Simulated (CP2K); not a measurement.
# C4H7FO (SMILES CC(C)=C(O)F): RM1

Aim: the vertical electron affinity of C4H7FO at RM1, from 2 runs. 

Program for the calculation: CP2K 2026.2.

6 further runs of the same task are left out: 2 that didn't finish, 4 set aside as unsound or not needed.

## 1. The system as given

C4H7FO: 13 atoms, total charge 0, spin state singlet. SMILES: `CC(C)=C(O)F`. Geometry: a rough force-field guess. This is one conformer, not always the lowest.

Bond lengths: C1–C2 1.513 Å, C2–C3 1.477 Å, C2–C4 1.332 Å, C4–O5 1.328 Å, C4–F6 1.425 Å, C1–H7 1.070 Å, C1–H8 1.055 Å, C1–H9 1.161 Å, C3–H10 1.097 Å, C3–H11 1.077 Å, C3–H12 1.143 Å, O5–H13 0.908 Å. Some angles: C1–C2–C3 111.1°, C1–C2–C4 126.1°, C3–C2–C4 122.8°, C2–C4–O5 130.4°, C2–C4–F6 114.8°, O5–C4–F6 114.7°, C2–C1–H7 110.8°, C2–C1–H8 109.3°, C2–C1–H9 108.9°, C2–C3–H10 115.5°.

## 2. A single-point energy at RM1

Input file calc.inp:

```
&GLOBAL
  PROJECT_NAME calc
  RUN_TYPE ENERGY
  PRINT_LEVEL MEDIUM
&END GLOBAL

&FORCE_EVAL
  METHOD QUICKSTEP
  &DFT
    &QS
      METHOD RM1
      EPS_DEFAULT 1.0E-10
      &SE
        &COULOMB
          CUTOFF [angstrom] 50
          RC_RANGE [angstrom] 0
        &END COULOMB
        &EXCHANGE
          CUTOFF [angstrom] 50
          RC_RANGE [angstrom] 0
        &END EXCHANGE
      &END SE
    &END QS
    &POISSON
      PERIODIC NONE
      POISSON_SOLVER ANALYTIC
    &END POISSON
    # SCF settings
    &SCF
      SCF_GUESS ATOMIC
      EPS_SCF 1.0E-07
      MAX_SCF 150
      &DIAGONALIZATION
        ALGORITHM STANDARD
      &END DIAGONALIZATION
      &MIXING
        METHOD DIRECT_P_MIXING
        ALPHA 0.4
      &END MIXING
    &END SCF
    &PRINT
      &MOMENTS
        PERIODIC F
        REFERENCE COM
        MAX_MOMENT 1
      &END MOMENTS
      &MO ON
        ENERGIES T
        OCCUPATION_NUMBERS T
        NDIGITS 6
        &EACH
          QS_SCF 0
        &END EACH
        ADD_LAST NUMERIC
      &END MO
      &HIRSHFELD OFF
      &END HIRSHFELD
    &END PRINT
  &END DFT
  &SUBSYS
    &CELL
      ABC 20 20.1 18.8
      PERIODIC NONE
    &END CELL
    &COORD
      UNIT bohr
      C     -1.8118694    -1.9683387     1.3352805
      C     -0.2543571     0.0461093     0.0330702
      C      2.3606459    -0.8267552    -0.3981653
      C     -1.0557900     2.3374022    -0.6351370
      O      0.1400287     4.1933023    -1.8277431
      F     -3.6539744     2.8219280    -0.1173520
      H     -1.0799785    -2.3636694     3.1781414
      H     -1.9237412    -3.5753618     0.1596819
      H     -3.8346323    -1.1905275     1.6793996
      H      3.6373448     0.5640832    -1.2525105
      H      2.4156369    -2.5307212    -1.5102691
      H      3.3359335    -1.2780218     1.4764430
      H      1.7636814     3.7051860    -2.0926827
    &END COORD
    &TOPOLOGY
      &CENTER_COORDINATES
      &END CENTER_COORDINATES
    &END TOPOLOGY
  &END SUBSYS
&END FORCE_EVAL
```

On the command line:

```console
$ OMP_NUM_THREADS=1 cp2k.psmp -i calc.inp > calc.out 2>&1
```

Standard output:

```text
CP2K| version string:                                       CP2K version 2026.2
[...]
 GLOBAL| Method name                                                        CP2K
[...]
 GLOBAL| Run type                                                         ENERGY
[...]
                             - Atoms:                                         13
[...]
                             - Spherical basis functions:                     31
[...]
 Number of electrons:                                                         36
[...]
     1 P_Mix/Diag. 0.40E+00    0.0     0.79946966       -42.3985645657 -4.24E+01
[...]
    20 DIIS/Diag.  0.50E-07    0.0     0.00000006       -51.6003109452 -5.68E-14
  *** SCF run converged in    20 steps ***
  Core-core repulsion energy [eV]:                           3273.87718642875507
  Core Hamiltonian energy [eV]:                             -2277.07424111566888
  Two-electron integral energy [eV]:                        -4801.83762712249336
  Electronic energy [eV]:                                   -4677.99305467691556
  Total energy [eV]:                                        -1404.11586824816027
  Atomic reference energy [eV]:                              1400.68950256480684
  Heat of formation [kcal/mol]:                               -79.01387599080464
[...]
 SE_DIPOLE| Moment [Debye]         -2.45562964       1.38490728       0.05723598
 SE_DIPOLE| Derivative [a.u.]       0.00000000       0.00000000       0.00000000
 ENERGY| Total FORCE_EVAL ( QS ) energy [hartree]            -51.600310945224251
[...]
```

Run time: 0.28 s. Hardware: 1 thread of Arm Neoverse V1, shared host.

## 3. The doublet anion at the same level

Input file gas.inp:

```
&GLOBAL
  PROJECT gas
  RUN_TYPE ENERGY
  PRINT_LEVEL MEDIUM
&END GLOBAL

&FORCE_EVAL
  METHOD Quickstep
  &DFT
    CHARGE -1
    MULTIPLICITY 2
    UKS T
    &QS
      METHOD RM1
      EPS_DEFAULT 1.0E-10
      &SE
        &COULOMB
          CUTOFF [angstrom] 50
          RC_RANGE [angstrom] 0
        &END COULOMB
        &EXCHANGE
          CUTOFF [angstrom] 50
          RC_RANGE [angstrom] 0
        &END EXCHANGE
      &END SE
    &END QS
    &POISSON
      PERIODIC NONE
      POISSON_SOLVER ANALYTIC
    &END POISSON
    &SCF
      SCF_GUESS ATOMIC
      EPS_SCF 1.0E-07
      MAX_SCF 40
      &OT
        MINIMIZER DIIS
        PRECONDITIONER FULL_ALL
      &END OT
      &OUTER_SCF
        EPS_SCF 1.0E-07
        MAX_SCF 8
      &END OUTER_SCF
    &END SCF
    &PRINT
      &MOMENTS
        PERIODIC F
        REFERENCE COM
        MAX_MOMENT 1
      &END MOMENTS
      &MO_CUBES
        NLUMO 5
        NHOMO -1
        WRITE_CUBE F
      &END MO_CUBES
      &HIRSHFELD OFF
      &END HIRSHFELD
    &END PRINT
  &END DFT
  &SUBSYS
    &CELL
      ABC 20 20.1 18.8
      PERIODIC NONE
    &END CELL
    &COORD
      UNIT bohr
      C     -1.8118694    -1.9683387     1.3352805
      C     -0.2543571     0.0461093     0.0330702
      C      2.3606459    -0.8267552    -0.3981653
      C     -1.0557900     2.3374022    -0.6351370
      O      0.1400287     4.1933023    -1.8277431
      F     -3.6539744     2.8219280    -0.1173520
      H     -1.0799785    -2.3636694     3.1781414
      H     -1.9237412    -3.5753618     0.1596819
      H     -3.8346323    -1.1905275     1.6793996
      H      3.6373448     0.5640832    -1.2525105
      H      2.4156369    -2.5307212    -1.5102691
      H      3.3359335    -1.2780218     1.4764430
      H      1.7636814     3.7051860    -2.0926827
    &END COORD
    &TOPOLOGY
      &CENTER_COORDINATES
      &END CENTER_COORDINATES
    &END TOPOLOGY
  &END SUBSYS
&END FORCE_EVAL
```

On the command line:

```console
$ OMP_NUM_THREADS=1 cp2k.psmp -i gas.inp > gas.out 2>&1
```

Standard output:

```text
CP2K| version string:                                       CP2K version 2026.2
[...]
 GLOBAL| Method name                                                        CP2K
[...]
 GLOBAL| Run type                                                         ENERGY
[...]
                             - Atoms:                                         13
[...]
                             - Spherical basis functions:                     31
[...]
 Number of electrons:                                                         19
[...]
     1 OT DIIS     0.15E+00    0.0     0.18449398       -43.3894582643 -4.34E+01
[...]
    23 OT DIIS     0.15E+00    0.0     0.00000005       -51.5840434162 -1.65E-11
  *** SCF run converged in    23 steps ***
  Core-core repulsion energy [eV]:                           3273.87718642875507
  Core Hamiltonian energy [eV]:                             -2305.12296967095654
  Two-electron integral energy [eV]:                        -4744.85484605729926
  Electronic energy [eV]:                                   -4677.55039269960616
  Total energy [eV]:                                        -1403.67320627085132
  Atomic reference energy [eV]:                              1400.68950256480684
  Heat of formation [kcal/mol]:                               -68.80584748092478
[...]
 SE_DIPOLE| Moment [Debye]         -1.43367490       0.61658207       0.46351391
 SE_DIPOLE| Derivative [a.u.]       0.00000000       0.00000000       0.00000000
 *** WARNING in qs_scf_post_se.F:140 :: Printing of MO cube files not ***
 *** implemented for Semi-Empirical method.                           ***
 ENERGY| Total FORCE_EVAL ( QS ) energy [hartree]            -51.584043416176755
[...]
```

It took 1.3 s on 1 thread of Arm Neoverse V1, shared host.

## 4. Results

At RM1:

| quantity | value |
| --- | --- |
| singlet C4H7FO: total energy | -51.60031 Eh |
| singlet C4H7FO: dipole moment | 2.82 D |
| singlet C4H7FO: HOMO energy | -9.31 eV |
| singlet C4H7FO: heat of formation | -79.0 kcal/mol |
| doublet anion: total energy | -51.58404 Eh |
| doublet anion: heat of formation | -68.8 kcal/mol |
| vertical electron affinity (to the doublet anion) | -0.443 eV |

The anion lies 0.44 eV (10.2 kcal/mol) above the neutral: the electron isn't bound at this level.
